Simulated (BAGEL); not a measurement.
**C3H6S+ (SMILES [CH2][CH+]SC) at ROHF/6-31G(d) (density fitting with qzvpp-jkfit, spherical functions)**

What is the energy change on altering one bond length of C3H6S+ at ROHF/6-31G* (density fitting with qzvpp-jkfit, spherical functions)? 

Program for the calculation: BAGEL 1.2.2.

2 further runs of the same task are left out: 2 set aside as unsound or not needed.

**1. The molecule**

The species is C3H6S+ (10 atoms), meant as a doublet with charge +1. SMILES: `[CH2][CH+]SC`. The coordinates come from a GFN2-xTB relaxation. This is one conformer, not always the lowest.

Bond lengths: C1–C2 1.344 Å, C2–S3 1.729 Å, S3–C4 1.788 Å, C1–H5 1.079 Å, C1–H6 1.079 Å, C2–H7 1.082 Å, C4–H8 1.089 Å, C4–H9 1.090 Å, C4–H10 1.087 Å. Some angles: C1–C2–S3 121.2°, C2–S3–C4 101.8°, C1–C2–H7 122.0°, S3–C2–H7 116.8°, C2–C1–H5 121.1°, C2–C1–H6 122.1°, S3–C4–H8 110.2°, S3–C4–H9 110.0°, S3–C4–H10 108.2°, H5–C1–H6 116.8°.

**2. A single-point energy at ROHF/6-31G(d) (density fitting with qzvpp-jkfit, spherical functions)**

job.json

```json
{ "bagel" : [

{
  "title" : "molecule",
  "basis" : "6-31gs.json",
  "df_basis" : "qzvpp-jkfit",
  "angstrom" : true,
  "geometry" : [
    { "atom" : "C", "xyz" : [   -0.447170,    1.863340,   -0.960220 ] },
    { "atom" : "C", "xyz" : [   -0.238740,    0.597410,   -0.560260 ] },
    { "atom" : "S", "xyz" : [    0.369670,    0.246130,    1.019550 ] },
    { "atom" : "C", "xyz" : [    0.444230,   -1.540420,    0.993200 ] },
    { "atom" : "H", "xyz" : [   -0.826330,    2.080750,   -1.946700 ] },
    { "atom" : "H", "xyz" : [   -0.246930,    2.707980,   -0.319140 ] },
    { "atom" : "H", "xyz" : [   -0.442000,   -0.248110,   -1.203630 ] },
    { "atom" : "H", "xyz" : [   -0.541150,   -1.954380,    0.782950 ] },
    { "atom" : "H", "xyz" : [    1.143410,   -1.872350,    0.226240 ] },
    { "atom" : "H", "xyz" : [    0.785010,   -1.880340,    1.968010 ] }
  ]
},
{ "title" : "rohf", "charge" : 1, "nopen" : 1 },
{ "title" : "print", "file" : "orbitals.molden", "orbitals" : true }

]}
```

The basis set 6-31G* is read from a file made from the Basis Set Exchange's data (not shown).

Run with:

```console
$ BAGEL_NUM_THREADS=1 BAGEL job.json > job.out
```

The program printed:

```text
* using 1 threads per process

  ===============================================================
  ===============================================================

  *** Geometry ***

  { "atom" : "C", "xyz" : [     -0.845029,      3.521202,     -1.814553 ] },
  { "atom" : "C", "xyz" : [     -0.451153,      1.128941,     -1.058738 ] },
  { "atom" : "S", "xyz" : [      0.698575,      0.465118,      1.926670 ] },
  { "atom" : "C", "xyz" : [      0.839473,     -2.910972,      1.876876 ] },
  { "atom" : "H", "xyz" : [     -1.561537,      3.932048,     -3.678730 ] },
  { "atom" : "H", "xyz" : [     -0.466630,      5.117341,     -0.603087 ] },
  { "atom" : "H", "xyz" : [     -0.835259,     -0.468860,     -2.274531 ] },
  { "atom" : "H", "xyz" : [     -1.022625,     -3.693243,      1.479561 ] },
  { "atom" : "H", "xyz" : [      2.160732,     -3.538229,      0.427532 ] },
  { "atom" : "H", "xyz" : [      1.483454,     -3.553328,      3.719000 ] },

  Number of auxiliary basis functions:      461

  Since a DF basis is specified, we compute 2- and 3-index integrals:
    o Being stored without compression. Storage requirement is 0.019 GB

  Number of basis functions:       72
  Number of electrons      :       40

    * METHOD: MOLECULE                             0.17

  *** Open-shell HF ***

  === Nuclear Repulsion ===
   154.5400481090

      * DIIS with orbital gradients will be used.

  === ROHF iteration (6-31gs.json) ===
      0       -514.19483701          0.02740943           0.07
      1       -514.28209457          0.01154530           0.07
      2       -514.29534948          0.00572834           0.07
      3       -514.29979484          0.00134765           0.07
      4       -514.30020539          0.00041467           0.07
      5       -514.30031522          0.00027122           0.07
      6       -514.30039389          0.00022300           0.07
      7       -514.30047302          0.00019292           0.07
      8       -514.30053286          0.00013759           0.07
      9       -514.30051900          0.00005763           0.07
     10       -514.30069954          0.00002297           0.07
     11       -514.30069307          0.00001544           0.07
     12       -514.30068223          0.00000440           0.07
     13       -514.30069381          0.00000141           0.07
     14       -514.30069401          0.00000052           0.07
     15       -514.30069422          0.00000024           0.07
     16       -514.30069435          0.00000008           0.07
     17       -514.30069438          0.00000002           0.07
     18       -514.30069440          0.00000001           0.07
    * SCF iteration converged.

    * S^2 (ROHF) is 0.7500

    * Permanent dipole moment:
           (    0.145153,     0.019952,     0.394327) a.u.

    * METHOD: ROHF                                 1.47

    * METHOD: PRINT                                0.01

  ===============================================================
```

Run time: 1.8 s. Hardware: 1 thread of Arm Neoverse V2, shared host; peak memory 0.099 GiB.

**3. The distorted shape, same level**

input.json

```json
{ "bagel": [

{
  "title": "molecule",
  "basis": "6-31gs.json",
  "df_basis": "qzvpp-jkfit",
  "angstrom": true,
  "geometry": [
    { "atom": "C", "xyz": [   -0.386183,    2.117034,   -0.767180 ] },
    { "atom": "C", "xyz": [   -0.177753,    0.851104,   -0.367220 ] },
    { "atom": "S", "xyz": [    0.430657,    0.499824,    1.212590 ] },
    { "atom": "C", "xyz": [    0.505217,   -1.286726,    1.186240 ] },
    { "atom": "H", "xyz": [   -0.765343,    2.334444,   -1.753660 ] },
    { "atom": "H", "xyz": [   -0.185943,    2.961674,   -0.126100 ] },
    { "atom": "H", "xyz": [   -0.442000,   -0.248110,   -1.203630 ] },
    { "atom": "H", "xyz": [   -0.480163,   -1.700686,    0.975990 ] },
    { "atom": "H", "xyz": [    1.204397,   -1.618656,    0.419280 ] },
    { "atom": "H", "xyz": [    0.845997,   -1.626646,    2.161050 ] }
  ]
},
{ "title": "rohf", "charge": 1, "nopen": 1 },
{ "title": "print", "file": "orbitals.molden", "orbitals": true }

]}
```

The basis set 6-31G* is read from a file made from the Basis Set Exchange's data (not shown).

Run with:

```console
$ BAGEL_NUM_THREADS=1 BAGEL input.json > input.out
```

The program printed:

```text
* using 1 threads per process

  ===============================================================
  ===============================================================

  *** Geometry ***

  { "atom" : "C", "xyz" : [     -0.729780,      4.000614,     -1.449760 ] },
  { "atom" : "C", "xyz" : [     -0.335904,      1.608353,     -0.693945 ] },
  { "atom" : "S", "xyz" : [      0.813824,      0.944530,      2.291463 ] },
  { "atom" : "C", "xyz" : [      0.954722,     -2.431560,      2.241669 ] },
  { "atom" : "H", "xyz" : [     -1.446289,      4.411460,     -3.313937 ] },
  { "atom" : "H", "xyz" : [     -0.351381,      5.596753,     -0.238294 ] },
  { "atom" : "H", "xyz" : [     -0.835259,     -0.468860,     -2.274531 ] },
  { "atom" : "H", "xyz" : [     -0.907377,     -3.213831,      1.844354 ] },
  { "atom" : "H", "xyz" : [      2.275980,     -3.058817,      0.792324 ] },
  { "atom" : "H", "xyz" : [      1.598703,     -3.073915,      4.083793 ] },

  Number of auxiliary basis functions:      461

  Since a DF basis is specified, we compute 2- and 3-index integrals:
    o Being stored without compression. Storage requirement is 0.019 GB

  Number of basis functions:       72
  Number of electrons      :       40

    * METHOD: MOLECULE                             0.17

  *** Open-shell HF ***

  === Nuclear Repulsion ===
   153.2859689130

      * DIIS with orbital gradients will be used.

  === ROHF iteration (6-31gs.json) ===
      0       -514.14797308          0.02710972           0.07
      1       -514.23551942          0.01193496           0.07
      2       -514.24942301          0.00589692           0.07
      3       -514.25411225          0.00145007           0.07
      4       -514.25458224          0.00044303           0.07
      5       -514.25468854          0.00027646           0.07
      6       -514.25476900          0.00022808           0.07
      7       -514.25484277          0.00020334           0.07
      8       -514.25490551          0.00017737           0.07
      9       -514.25486989          0.00007236           0.07
     10       -514.25510302          0.00002974           0.07
     11       -514.25511539          0.00001744           0.07
     12       -514.25510687          0.00000524           0.07
     13       -514.25511437          0.00000153           0.07
     14       -514.25511714          0.00000059           0.07
     15       -514.25511737          0.00000022           0.07
     16       -514.25511736          0.00000011           0.07
     17       -514.25511737          0.00000006           0.07
     18       -514.25511738          0.00000005           0.07
     19       -514.25511738          0.00000003           0.07
     20       -514.25511738          0.00000002           0.07
     21       -514.25511738          0.00000001           0.07
    * SCF iteration converged.

    * S^2 (ROHF) is 0.7500

    * Permanent dipole moment:
           (    0.151165,     0.038408,     0.412848) a.u.

    * METHOD: ROHF                                 1.65

    * METHOD: PRINT                                0.01

  ===============================================================
```

Run time: 1.9 s. Hardware: 1 thread of Arm Neoverse V2, shared host; peak memory 0.099 GiB.

**4. Results**

At ROHF/6-31G* (density fitting with qzvpp-jkfit, spherical functions):

| quantity | value |
| --- | --- |
| first shape: total energy | -514.30069 Eh |
| first shape: ⟨S²⟩ | 0.750 |
| distorted shape: total energy | -514.25512 Eh |
| distorted shape: ⟨S²⟩ | 0.750 |
| energy change with the C2–H7 bond stretched from 1.082 to 1.406 Å | 1.240 eV |

In words: With the C2–H7 bond stretched from 1.082 to 1.406 Å the energy rises by 1.24 eV (120 kJ/mol). The first shape isn't relaxed at this level, so the change isn't measured from a minimum.
